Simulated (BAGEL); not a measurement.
# C4H5NS (4-methylthiazole) at RI-MP2/cc-pVDZ (density fitting with cc-pvqz-jkfit)

What is the energy change on altering one bond length of C4H5NS (4-methylthiazole) at RI-MP2/cc-pVDZ (density fitting with cc-pvqz-jkfit)? 

The results are computed with BAGEL 1.2.2.

4 further runs of the same task are left out: 4 set aside as unsound or not needed. Runs told in other sessions of the task aren't counted.

## Step 1: The system as given

The species is C4H5NS (11 atoms), meant as a singlet with charge 0. As SMILES, `Cc1cscn1`. The coordinates come from a PBE0-D4/def2-TZVP relaxation.

Bond lengths: C1–C2 1.488 Å, C2–C3 1.364 Å, C3–S4 1.706 Å, S4–C5 1.714 Å, C2–N6 1.370 Å, C5–N6 1.295 Å, C1–H7 1.090 Å, C1–H8 1.093 Å, C1–H9 1.093 Å, C3–H10 1.079 Å, C5–H11 1.082 Å. Some angles: C1–C2–C3 126.1°, C1–C2–N6 119.4°, C3–C2–N6 114.5°, C2–C3–S4 110.3°, C3–S4–C5 89.2°, S4–C5–N6 115.0°, C2–N6–C5 111.0°, C2–C1–H7 111.3°, C2–C1–H8 110.4°, C2–C1–H9 110.4°.

## Step 2: A single-point energy at RI-MP2/cc-pVDZ (density fitting with cc-pvqz-jkfit)

Contents of calc.json:

```json
{ "bagel": [

{
  "title": "molecule",
  "basis": "cc-pvdz.json",
  "df_basis": "cc-pvqz-jkfit",
  "angstrom": true,
  "geometry": [
    { "atom": "C", "xyz": [      -0.155530,      -0.666320,       1.518990 ] },
    { "atom": "C", "xyz": [      -0.003900,      -0.072780,       0.162910 ] },
    { "atom": "C", "xyz": [       1.169270,       0.106410,      -0.509790 ] },
    { "atom": "S", "xyz": [       0.875360,       0.820730,      -2.030410 ] },
    { "atom": "C", "xyz": [      -0.800420,       0.835050,      -1.671840 ] },
    { "atom": "N", "xyz": [      -1.117050,       0.348180,      -0.514750 ] },
    { "atom": "H", "xyz": [       0.809730,      -0.954010,       1.935740 ] },
    { "atom": "H", "xyz": [      -0.796440,      -1.550270,       1.478700 ] },
    { "atom": "H", "xyz": [      -0.630230,       0.047350,       2.196530 ] },
    { "atom": "H", "xyz": [       2.168130,      -0.142950,      -0.187360 ] },
    { "atom": "H", "xyz": [      -1.518920,       1.228610,      -2.378740 ] }
  ]
},

{
  "title": "hf"
},

{
  "title": "mp2",
  "ncore": 10
}

]}
```

The basis set cc-pVDZ is read from a file made from the Basis Set Exchange's data (not shown).

Command:

```
$ BAGEL_NUM_THREADS=1 BAGEL calc.json > calc.out
```

Output:

```text
* using 1 threads per process

  ===============================================================
  ===============================================================

  *** Geometry ***

  { "atom" : "C", "xyz" : [     -0.293909,     -1.259162,      2.870475 ] },
  { "atom" : "C", "xyz" : [     -0.007370,     -0.137534,      0.307855 ] },
  { "atom" : "C", "xyz" : [      2.209600,      0.201086,     -0.963363 ] },
  { "atom" : "S", "xyz" : [      1.654191,      1.550955,     -3.836919 ] },
  { "atom" : "C", "xyz" : [     -1.512575,      1.578016,     -3.159320 ] },
  { "atom" : "N", "xyz" : [     -2.110919,      0.657965,     -0.972737 ] },
  { "atom" : "H", "xyz" : [      1.530168,     -1.802818,      3.658018 ] },
  { "atom" : "H", "xyz" : [     -1.505053,     -2.929586,      2.794338 ] },
  { "atom" : "H", "xyz" : [     -1.190962,      0.089479,      4.150840 ] },
  { "atom" : "H", "xyz" : [      4.097172,     -0.270136,     -0.354059 ] },
  { "atom" : "H", "xyz" : [     -2.870343,      2.321736,     -4.495167 ] },

  Number of auxiliary basis functions:      933

  Since a DF basis is specified, we compute 2- and 3-index integrals:
    o Being stored without compression. Storage requirement is 0.095 GB

  Number of basis functions:      113
  Number of electrons      :       52

    * METHOD: MOLECULE                             1.27

  *** RHF ***

  === Nuclear Repulsion ===
   275.4246315555

      * DIIS with orbital gradients will be used.

  === RHF iteration (cc-pvdz.json) ===
      0       -606.12433555          0.01336300           0.37
      1       -606.26417027          0.00995799           0.35
      2       -606.35871901          0.00190237           0.35
      3       -606.36384318          0.00066502           0.35
      4       -606.36446040          0.00016231           0.35
      5       -606.36455571          0.00007983           0.35
      6       -606.36457678          0.00004342           0.35
      7       -606.36458380          0.00001031           0.34
      8       -606.36458409          0.00000521           0.35
      9       -606.36458413          0.00000208           0.35
     10       -606.36458414          0.00000107           0.35
     11       -606.36458414          0.00000039           0.35
     12       -606.36458414          0.00000021           0.34
     13       -606.36458414          0.00000009           0.34
     14       -606.36458414          0.00000005           0.34
     15       -606.36458414          0.00000002           0.35
     16       -606.36458414          0.00000001           0.35
     17       -606.36458414          0.00000001           0.35
    * SCF iteration converged.

    * Permanent dipole moment:
           (   -0.439623,     0.031915,     0.030774) a.u.

    * METHOD: HF                                   6.93

  *** RHF ***

  === Nuclear Repulsion ===
   275.4246315555

      * DIIS with orbital gradients will be used.

  === RHF iteration (cc-pvdz.json) ===
      0       -606.36458414          0.00000000           0.34
    * SCF iteration converged.

    * Permanent dipole moment:
           (   -0.439623,     0.031915,     0.030775) a.u.

  === DF-MP2 calculation ===

    * freezing 10 orbitals
    * 3-index integral transformation done
    * assembly done

      MP2 correlation energy:   -0.8313285239      0.26

      MP2 total energy:       -607.1959126654

    * METHOD: MP2                                  0.97

  ===============================================================
```

Wall time 9.3 s (1 thread of Arm Neoverse V1, shared host); peak memory 0.29 GiB.

## Step 3: The distorted shape

Contents of mp2.json:

```json
{ "bagel" : [

{
  "title" : "molecule",
  "basis" : "cc-pvdz.json",
  "df_basis" : "cc-pvqz-jkfit",
  "angstrom" : true,
  "geometry" : [
    { "atom" : "C", "xyz" : [    0.224213,   -1.237230,    0.976982 ] },
    { "atom" : "C", "xyz" : [    0.375843,   -0.643690,   -0.379098 ] },
    { "atom" : "C", "xyz" : [    1.549013,   -0.464500,   -1.051798 ] },
    { "atom" : "S", "xyz" : [    1.255103,    0.249820,   -2.572418 ] },
    { "atom" : "C", "xyz" : [   -0.420677,    0.264140,   -2.213848 ] },
    { "atom" : "N", "xyz" : [   -0.737307,   -0.222730,   -1.056758 ] },
    { "atom" : "H", "xyz" : [    1.189473,   -1.524920,    1.393732 ] },
    { "atom" : "H", "xyz" : [   -0.416697,   -2.121180,    0.936692 ] },
    { "atom" : "H", "xyz" : [   -0.630230,    0.047350,    2.196530 ] },
    { "atom" : "H", "xyz" : [    2.547873,   -0.713860,   -0.729368 ] },
    { "atom" : "H", "xyz" : [   -1.139177,    0.657700,   -2.920748 ] }
  ]
},
{ "title" : "hf" },
{ "title" : "mp2", "ncore" : 10 }

]}
```

The basis set cc-pVDZ is read from a file made from the Basis Set Exchange's data (not shown).

Command:

```
$ BAGEL_NUM_THREADS=1 BAGEL mp2.json > mp2.out
```

Output:

```text
* using 1 threads per process

  ===============================================================
  ===============================================================

  *** Geometry ***

  { "atom" : "C", "xyz" : [      0.423701,     -2.338026,      1.846228 ] },
  { "atom" : "C", "xyz" : [      0.710240,     -1.216398,     -0.716391 ] },
  { "atom" : "C", "xyz" : [      2.927210,     -0.877778,     -1.987610 ] },
  { "atom" : "S", "xyz" : [      2.371801,      0.472091,     -4.861166 ] },
  { "atom" : "C", "xyz" : [     -0.794964,      0.499152,     -4.183566 ] },
  { "atom" : "N", "xyz" : [     -1.393308,     -0.420899,     -1.996983 ] },
  { "atom" : "H", "xyz" : [      2.247778,     -2.881681,      2.633772 ] },
  { "atom" : "H", "xyz" : [     -0.787443,     -4.008449,      1.770091 ] },
  { "atom" : "H", "xyz" : [     -1.190962,      0.089479,      4.150840 ] },
  { "atom" : "H", "xyz" : [      4.814782,     -1.349000,     -1.378306 ] },
  { "atom" : "H", "xyz" : [     -2.152733,      1.242873,     -5.519414 ] },

  Number of auxiliary basis functions:      933

  Since a DF basis is specified, we compute 2- and 3-index integrals:
    o Being stored without compression. Storage requirement is 0.095 GB

  Number of basis functions:      113
  Number of electrons      :       52

    * METHOD: MOLECULE                             1.27

  *** RHF ***

  === Nuclear Repulsion ===
   272.8764300854

      * DIIS with orbital gradients will be used.

  === RHF iteration (cc-pvdz.json) ===
      0       -605.96883730          0.01342318           0.37
      1       -606.10655808          0.01074791           0.35
      2       -606.21768565          0.00185947           0.35
      3       -606.22316437          0.00070267           0.35
      4       -606.22388368          0.00017885           0.35
      5       -606.22400947          0.00007629           0.35
      6       -606.22403179          0.00003876           0.36
      7       -606.22403593          0.00001128           0.35
      8       -606.22403635          0.00000542           0.35
      9       -606.22403642          0.00000205           0.35
     10       -606.22403643          0.00000080           0.35
     11       -606.22403643          0.00000038           0.36
     12       -606.22403643          0.00000022           0.34
     13       -606.22403643          0.00000008           0.33
     14       -606.22403643          0.00000005           0.34
     15       -606.22403643          0.00000002           0.34
     16       -606.22403643          0.00000001           0.34
     17       -606.22403643          0.00000000           0.35
    * SCF iteration converged.

    * Permanent dipole moment:
           (   -0.718028,     0.273293,     0.585414) a.u.

    * METHOD: HF                                   6.92

  *** RHF ***

  === Nuclear Repulsion ===
   272.8764300854

      * DIIS with orbital gradients will be used.

  === RHF iteration (cc-pvdz.json) ===
      0       -606.22403643          0.00000000           0.35
    * SCF iteration converged.

    * Permanent dipole moment:
           (   -0.718029,     0.273293,     0.585414) a.u.

  === DF-MP2 calculation ===

    * freezing 10 orbitals
    * 3-index integral transformation done
    * assembly done

      MP2 correlation energy:   -0.8442650591      0.26

      MP2 total energy:       -607.0683014931

    * METHOD: MP2                                  0.98

  ===============================================================
```

It took 9.3 s on 1 thread of Arm Neoverse V1, shared host; peak memory 0.29 GiB.

## Step 4: Results

Level: RI-MP2/cc-pVDZ (density fitting with cc-pvqz-jkfit), 10 core orbitals frozen.

| quantity | value |
| --- | --- |
| first shape: total energy | -607.19591 Eh |
| first shape: correlation energy (10 core orbitals frozen) | -831.3 mEh |
| distorted shape: total energy | -607.06830 Eh |
| distorted shape: correlation energy (10 core orbitals frozen) | -844.3 mEh |
| energy change with the C1–H9 bond stretched from 1.093 to 1.967 Å | 3.472 eV |

In words: One bond (distorted shape) is far stretched, which a spin-restricted single reference describes badly; perturbation theory on it can break down and give far too much correlation. With the C1–H9 bond stretched from 1.093 to 1.967 Å the energy rises by 3.47 eV (80 kcal/mol). The first shape isn't relaxed at this level, so the change isn't measured from a minimum. A restricted reference can't describe the breaking bond well at this length.
